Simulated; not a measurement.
The input, for the program:

```yaml
crystal:
  periodic: [false, false, false]
  atoms:
    - {symbol: Al, position_ang: [0.000000, 0.000000, 1.730700]}
    - {symbol: O, position_ang: [0.000000, 0.000000, 0.035000]}
    - {symbol: Ga, position_ang: [0.000000, 0.000000, -1.765700]}
basis:
  gaussian: {orbitals: STO-3G}
correlation: {method: fic_mrcisd_q, electrons: valence, active_space: {window: {electrons: 2, orbitals: 2}, states: [{multiplicity: 1, weights: [1, 1]}], root: 2}}
```

```sh
$ dft run in.yaml --threads 1 --pin off --events-out ev --progress --plain --max-ram 2393MiB
```

How does this run end?

Refused. The input was made wrong on purpose (root beyond the states), so the run isn't a sound calculation of what was asked.
```
Error: the active space averages no state 2, counted from zero
```

Run time: the run behind this (3 atoms in its input) lasted 0.03 s of wall time on one thread of Arm Neoverse V2. The host was shared, so the time is rough. The program was a development build.
